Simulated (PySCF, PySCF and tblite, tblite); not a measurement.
# C₃H₉N: conformers and averaged spectra, part 4 of 4

PySCF and tblite. Atoms count from 0. The steps go on from the part before.

## 18. Shieldings, conformer 3: PBE0/pcSseg-1 in tetrahydrofuran

The job: settings as JSON, then the geometry in Å.

```
{"job": {"xc": "PBE0", "basis": "pcSseg-1", "solvent": "tetrahydrofuran", "kind": "nmr", "pop": false}, "charge": 0, "multiplicity": 1}
C      1.444033     0.580814     0.325366
C      0.669494    -0.500164    -0.410197
N     -0.653104    -0.067405    -0.808157
C     -1.608764     0.035621     0.266205
H      1.486597     1.497756    -0.281637
H      0.978610     0.836084     1.289797
H      2.472089     0.249452     0.536194
H      1.220982    -0.770358    -1.325657
H      0.644663    -1.419726     0.220707
H     -1.011671    -0.689311    -1.526407
H     -1.705419    -0.884725     0.885795
H     -2.603089     0.275878    -0.139098
H     -1.338806     0.856570     0.949360
```

What it wrote:

```text
coarse grid: 9904 points
cycle   1  E = -174.1900834251  dE =  1.609e-01  |g| = 3.461e-01  |ddm| = 2.874e+00
cycle   2  E = -174.1845436964  dE =  5.540e-03  |g| = 3.911e-01  |ddm| = 6.494e-01
cycle   3  E = -174.2215058702  dE = -3.696e-02  |g| = 3.555e-02  |ddm| = 3.457e-01
cycle   4  E = -174.2216867856  dE = -1.809e-04  |g| = 1.740e-02  |ddm| = 3.091e-02
cycle   5  E = -174.2217475079  dE = -6.072e-05  |g| = 3.671e-03  |ddm| = 1.398e-02
cycle   6  E = -174.2217503563  dE = -2.848e-06  |g| = 3.975e-04  |ddm| = 2.911e-03
final grid: 92968 points
cycle   7  E = -174.2434759688  dE = -2.435e-05  |g| = 7.557e-03  |ddm| = 2.011e-02
cycle   8  E = -174.2434713031  dE =  4.666e-06  |g| = 8.807e-03  |ddm| = 1.318e-02
cycle   9  E = -174.2434904962  dE = -1.919e-05  |g| = 4.805e-04  |ddm| = 7.138e-03
cycle  10  E = -174.2434905365  dE = -4.030e-08  |g| = 1.831e-04  |ddm| = 4.190e-04
cycle  11  E = -174.2434905432  dE = -6.639e-09  |g| = 2.583e-05  |ddm| = 1.359e-04
cycle  12  E = -174.2434905433  dE = -1.429e-10  |g| = 6.530e-06  |ddm| = 3.098e-05
converged SCF energy = -174.2434905433

GIAO shielding tensors (ppm)
atom      isotropic    diamagn.    paramagn.     s11        s22        s33       span
  0 C      169.425     247.505     -78.079    149.181    172.805    186.290     37.109
  1 C      137.604     244.984    -107.380    112.820    131.756    168.235     55.415
  2 N      226.166     319.151     -92.985    195.562    206.775    276.161     80.599
  3 C      149.488     245.359     -95.872    116.955    146.989    184.519     67.564
  4 H       30.502      29.424       1.078     26.942     27.968     36.597      9.656
  5 H       29.861      30.312      -0.451     25.406     29.439     34.738      9.332
  6 H       30.293      28.656       1.637     26.319     27.517     37.043     10.724
  7 H       28.491      29.891      -1.400     23.557     27.754     34.161     10.604
  8 H       28.881      30.523      -1.641     23.812     28.647     34.185     10.372
  9 H       30.751      32.385      -1.634     21.132     29.683     41.437     20.304
 10 H       29.312      29.309       0.002     25.264     26.760     35.911     10.647
 11 H       28.676      28.354       0.323     24.400     26.521     35.109     10.709
 12 H       28.766      30.010      -1.245     24.244     27.729     34.324     10.080
```

Wall time 8 s (1 thread of AMD EPYC 7B13, shared host); peak memory 0.59 GiB.

This run: HOMO -6.32 eV, LUMO 1.63 eV; dipole 1.22 D.

## 19. Boltzmann average: properties at PBE0/pcSseg-1 in tetrahydrofuran

The job: settings as JSON, then the geometry in Å.

```
{"job": {"study": "conf", "smiles": "CCNC", "search": {"seed": 5437, "n_embed": 90, "ff_keep": 14, "window": 3.0, "nmax": 8, "temps": [180, 230, 298.15, 330, 400], "t_ref": 298.15, "order": 0.001, "geom": true}, "level": {"nmr": {"xc": "PBE0", "basis": "pcSseg-1", "solvent": "tetrahydrofuran"}, "change": "PBE0/pcSseg-1; solvent tetrahydrofuran", "top": 4}, "kind": "conf"}, "charge": 0, "multiplicity": 1}
C     -1.853699    -0.196894    -0.052128
C     -0.500955     0.409475     0.265932
N      0.539714    -0.590228     0.257883
C      1.851448    -0.081180     0.562130
H     -2.650124     0.561195    -0.012419
H     -1.865074    -0.635342    -1.064268
H     -2.093579    -0.998359     0.662765
H     -0.295405     1.254386    -0.433448
H     -0.528451     0.862812     1.273564
H      0.546631    -1.071354    -0.639116
H      2.597556    -0.887083     0.489110
H      1.877388     0.291565     1.600478
H      2.188996     0.756417    -0.089950
```

What it wrote:

```text
conformer  sym    E(xTB)   E(DFT)   G(298.15 K)  weight  dipole/D
    1     C1      0.034    0.000    0.000   0.6558    1.173
    2     C1      0.000    0.816    0.944   0.1334    1.197
    3     C1      0.949    0.611    0.672   0.2108    1.217

mean shielding (ppm) by class
class atoms           180 K      230 K   298.15 K      330 K      400 K
  0 C  0            167.587     167.83    168.081    168.171    168.328
  1 C  1            136.247    136.397     136.55    136.604    136.698
  2 N  2             221.76    222.285    222.823    223.016     223.35
  3 C  3             146.97    147.249    147.531    147.633    147.807
  4 H  4,5,6         30.151      30.16     30.169     30.173     30.178
  5 H  7,8           28.844     28.826     28.807     28.801     28.789
  6 H  9             31.472     31.433     31.396     31.384     31.365
  7 H  10,11,12      28.805     28.813     28.821     28.823     28.828
```

Run time: 26 s. Hardware: 1 thread of AMD EPYC 7B13, shared host. This counts the runs that the step sums up.

Against the first level, at 298 K (shifts, ppm; largest changes first):

```tsv
atoms	mPW1PW91/pcSseg-2	PBE0/pcSseg-1 in tetrahydrofuran	change
N2	47.4	45.3	-2.2
C1	50.5	48.7	-1.8
C3	38.9	37.8	-1.1
C0	17.8	17.2	-0.6
H7, H8	2.55	2.44	-0.12
H10, H11, H12	2.46	2.42	-0.04
H4, H5, H6	1.07	1.07	+0.01
H9	-0.14	-0.15	-0.01
```

Weights: from PBE0/def2-TZVP energies 1: 74 %, 2: 8 %, 3: 18 %; from PBE0/pcSseg-1 in tetrahydrofuran energies 1: 66 %, 2: 13 %, 3: 21 % (with a dispersion term where the level has one and the same thermal terms, so they don't follow from the SCF energies alone). Times: 3 min and 26 s.

## 20. What came out

This closing draws on all 4 parts.

| quantity | value |
| --- | --- |
| conformers | 3; the first in weight is no. 1 (C1), 74 % at 298 K |
| root-mean-square dipole | 0.86 D |
| averaged 13C shifts (mPW1PW91/pcSseg-2) | 50.5, 38.9, 17.8 ppm |
| averaged 1H shifts (mPW1PW91/pcSseg-2) | 2.55, 2.46, 1.07, -0.14 ppm |

What this shows: Conformer 1 leads with 74 % at 298 K, and its share goes from 89 % at 180 K to 65 % at 400 K. xTB puts no. 2 lowest, DFT no. 1. Among conformers over 5 %, H9 differs by 0.77 ppm, while the average moves by 0.10 ppm from 180 to 400 K. Against 2 measured 13C shifts the average misses by 4.0 ppm, the leading conformer alone by 4.6 ppm. Vibration and solvent are missing from the shifts, so part of that gap is not the functional's. Among vicinal couplings, C0–H9 differs most between the conformers listed (1.8 for no. 1, 8.9 for no. 3, 1.6 for no. 2; average 3.0 Hz). Protons on O, N, S or Se exchange and bind to solvent, so their values hold for the lone molecule only. Going from mPW1PW91/pcSseg-2 to PBE0/pcSseg-1 in tetrahydrofuran moves N2 most, by 2.2 ppm; the energies behind both averages, dispersion terms included where typed, rank the same conformer first.
